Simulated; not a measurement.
in.yaml

```yaml
crystal:
  periodic: [false, false, false]
  atoms:
    - {symbol: In, position_ang: [0.000000, 0.000000, 0.505552]}
    - {symbol: O, position_ang: [0.000000, 0.000000, -2.873448]}
    - {symbol: O, position_ang: [0.000000, 0.000000, 2.367897]}
basis:
  gaussian: {orbitals: def2-SVP}
magnetization: {spin_polarized: false, initial_magnetization: 1}
correlation: {method: ccsdt_q, electrons: outside_noble_gas}
```

```sh
$ dft run in.yaml --threads 1 --pin off --events-out ev --progress --plain --max-ram 2393MiB
```

Log:

```
1028 factors; integrals over basis functions are off by at most 1.0e-7 eV
mean field evaluation 1: about -9203.7706 eV, gradient 5.1e1 eV
mean field evaluation 2: about -9203.8093 eV, gradient 5.1e1 eV
mean field evaluation 4: about -9210.0462 eV, gradient 1.7e1 eV
mean field evaluation 8: about -9211.6997 eV, gradient 3.5e0 eV
mean field evaluation 16: about -9212.0428 eV, gradient 1.1e0 eV
mean field evaluation 32: about -9212.0868 eV, gradient 4.3e-1 eV
mean field evaluation 64: about -9211.1854 eV, gradient 2.0e0 eV
mean field evaluation 96: about -9204.5383 eV, gradient 4.0e1 eV
mean field evaluation 128: about -9212.3541 eV, gradient 1.3e-6 eV
mean field evaluation 160: about -9209.3167 eV, gradient 1.2e1 eV
...
mean field evaluation 2112: about -9215.1883 eV, gradient 6.3e0 eV
mean field evaluation 2144: about -9216.0189 eV, gradient 4.4e-2 eV
mean field evaluation 2176: about -9215.9352 eV, gradient 2.3e0 eV
mean field evaluation 2208: about -9212.5303 eV, gradient 1.9e1 eV
mean field evaluation 2240: about -9216.0124 eV, gradient 3.2e-1 eV
mean field evaluation 2272: about -9215.9230 eV, gradient 2.7e-4 eV
mean field evaluation 2304: about -9215.7524 eV, gradient 1.2e-3 eV
mean field evaluation 2336: about -9211.1132 eV, gradient 2.0e0 eV
mean field evaluation 2368: about -9211.1271 eV, gradient 2.0e0 eV
mean field evaluation 2400: about -9211.2208 eV, gradient 6.1e-1 eV
determinant -9212.66019030 eV, -338.5590174282 hartree, with singles and doubles -9222.22301782 eV, -338.9104448578 hartree
determinant -9212.35412970 eV, -338.5477699086 hartree, with singles and doubles -9221.91605639 eV, -338.8991642330 hartree
determinant -9212.35288438 eV, -338.5477241438 hartree, with singles and doubles -9221.92014809 eV, -338.8993146002 hartree
determinant -9212.24155406 eV, -338.5436328302 hartree, with singles and doubles -9222.41628350 eV, -338.9175472402 hartree
determinant -9212.07318654 eV, -338.5374454379 hartree, with singles and doubles -9222.28249032 eV, -338.9126304318 hartree
determinant -9211.23722742 eV, -338.5067245067 hartree, with singles and doubles -9223.52047393 eV, -338.9581254900 hartree
determinant -9207.21025478 eV, -338.3587359919 hartree, with singles and doubles -9218.12884646 eV, -338.7599868354 hartree
determinant -9211.23722742 eV, -338.5067245067 hartree, with singles and doubles -9224.72182199 eV, -339.0022742171 hartree
unrestricted determinant -9216.02107115 eV, -338.6825275212 hartree, S^2 1.7931
11 core orbitals not correlated, not the lowest: weight in the atoms' cores, before any rotation towards them, 0.670 or more for the frozen orbitals, at most 0.322 for the correlated occupied ones
reference -9211.23722742 eV, -338.5067245067 hartree; 8, 7 occupied and 35, 36 virtual orbitals, 1028 factors
second order -11.89638837 eV of doubles, -0.08371899 eV of singles
Error: under a level shift the run must finish in double precision, so it needs 2.85 GiB of memory by its plan, which may be too low or too high, and 2.33 GiB are given
refused for memory
```

The run gave no result to rely on (out of memory).

Ran on 1 thread of Intel Xeon Platinum 8375C, shared host: 2 min wall, 1.7 GiB peak host memory.
